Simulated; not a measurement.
Molecule: C2F2N (charge 0, doublet). It need not be the lowest isomer of its formula. 
Coordinates optimised at B3LYP-D3(BJ)/def2-TZVP:
```xyz
5

C      0.0052    -0.1703    -0.3333
C     -0.0105     0.1869     0.9993
F      1.1086    -0.1468    -1.0465
F     -1.0874    -0.1815    -1.0631
N     -0.0227     0.4078     2.1414
```
Charge 0, spin multiplicity 2.

Total electronic energies in hartree. Valence correlation only, unless marked. UHF or UKS for open shells. No spin-orbit coupling. Non-relativistic. Basis-set limits of correlation are two-point, X^-3; Hartree-Fock from the larger set. The bracket is a focal-point correction in the basis named.

The UHF reference is spin-contaminated (<S^2> 0.22 over the pure value in the largest basis). 

```json
[
 {"level": "HF/cc-pVTZ", "program": "unnamed code", "energy (Eh)": "-329.10953"},
 {"level": "revPBE-D4/def2-TZVPD", "program": "unnamed code + dftd4", "energy (Eh)": "-330.61266"},
 {"level": "r2SCANh/def2-TZVPD", "program": "unnamed code", "energy (Eh)": "-330.52514"},
 {"level": "RPA@PBE/cc-pVTZ", "program": "unnamed code", "energy (Eh)": "-330.50258"},
 {"level": "CCSD/STO-3G", "program": "unnamed code", "energy (Eh)": "-324.78934"},
 {"level": "CCSD(T)/6-31G*", "program": "unnamed code", "energy (Eh)": "-329.74106"},
 {"level": "CCSD(T)/cc-pVDZ", "program": "unnamed code", "energy (Eh)": "-329.79147"},
 {"level": "RI-MP2/CBS(cc-pVTZ,cc-pVQZ)+[CCSD(T)-MP2]/cc-pVDZ", "program": "unnamed code", "energy (Eh)": "-330.2615"},
 {"level": "RI-MP2/CBS(cc-pVTZ,cc-pVQZ)+[CCSD(T)-MP2]/cc-pVTZ", "program": "unnamed code", "energy (Eh)": "-330.2684"}
]
```

Totals of different functionals don't rank their quality; only differences between species are comparable.
